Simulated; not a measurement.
# C3H4O2: ranking of conformers, by script

A script is to give a ranking of conformers; the system is C3H4O2.

All numbers are computed with the Python package of the program. Level of theory: PBE0/cc-pVDZ.

## 1. The structure

The script builds its own geometries from the SMILES O=CC=CO.

No structure file is read: the coordinates are typed or built in the script.

## 2. The script

Input file c3h4o2_conformers.py:

```python
"""Conformer energies of C3H4O2."""

import dft as az
from rdkit import Chem
from rdkit.Chem import AllChem

rd = Chem.AddHs(Chem.MolFromSmiles("O=CC=CO"))
ids = list(AllChem.EmbedMultipleConfs(rd, numConfs=20, randomSeed=787, pruneRmsThresh=0.4))
field = [energy for _, energy in AllChem.MMFFOptimizeMoleculeConfs(rd)]
distinct = {round(e, 2): i for i, e in zip(ids, field)}
chosen = sorted(distinct.items())[:3]
found = []
for force_field, index in chosen:
    molecule = az.Crystal.molecule()
    for atom, xyz in zip(rd.GetAtoms(), rd.GetConformer(index).GetPositions()):
        molecule = molecule.atom(atom.GetSymbol(), xyz.round(5).tolist())
    base = molecule.calculation()
    base = base.basis(gaussian="cc-pVDZ")
    base = base.functional("pbe0").scf(lower_state_search="light")
    found.append(base.run().report["free_energy_ev"])
print("conformer   MMFF (kcal/mol)   this level (kcal/mol)")
for (force_field, index), e in zip(chosen, found):
    print(f"{index:9d} {force_field - chosen[0][0]:17.2f} {23.060548 * (e - min(found)):17.3f}")
```

## 3. Running it

On the command line:

```sh
$ python c3h4o2_conformers.py
```

The log of the run:

```text
conformer   MMFF (kcal/mol)   this level (kcal/mol)
        2              0.00             0.000
        1              0.75             7.678
        0              3.83             8.028
```

It took 7.6 s on 1 thread of Arm Neoverse V1, shared host; peak memory 0.28 GiB.

## 4. The runs side by side

One row for each of the 3 runs:

```
run  energy from run 1 (eV)  SCF cycles  CPU time (s)
  1                  0.0000          18           2.4
  2                  0.3329          17           2.2
  3                  0.3481          17           2.3
```

## 5. Summary of results

```
        quantity     value
   runs compared         3
          lowest     run 1
next above it by  0.333 eV
```

In words: The structures are force-field minima, not relaxed at this level. The SMILES has no stereo marks, so cis and trans isomers can stand among them. Of those tried, run 1 is lowest; run 2 lies 0.333 eV above it. The conformers keep their force-field geometries.
